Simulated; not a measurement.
Diamond-structure Si was calculated with HSE06 (plane waves, PAW).

An unreconstructed slab of the (111) face, relaxed with r²SCAN, is cut through the closely spaced double layers, so that each surface atom keeps one bond and has three dangling ones. This is not the usual (111) termination, which leaves one dangling bond per surface atom and costs less energy. No magnetic moments were set. The slab has 12 atoms, two equal faces of 12.834 Å² each and an energy of -7630.3176 eV. A bulk cell of 6 atoms with the same orientation and in-plane k mesh has -3817.7336 eV. Energies are extrapolated to zero smearing.

Run with plane-wave cutoff 500 eV, 6×6×1 k mesh (along the axes of the cell as run), gaussian smearing 0.02 eV, scalar-relativistic PAW data made under PBE.

Worked out: γ = (E_slab − N E_bulk per atom)/2A = [-7630.3176 − 12 × (-3817.7336/6)]/(2 × 12.834) = 0.2006 eV/Å². With 16.022 J/m² per eV/Å² this is 3.21 J/m², or 2.57 eV per surface cell and face.

Note: the run warned that its exchange threshold was loose for the stress.
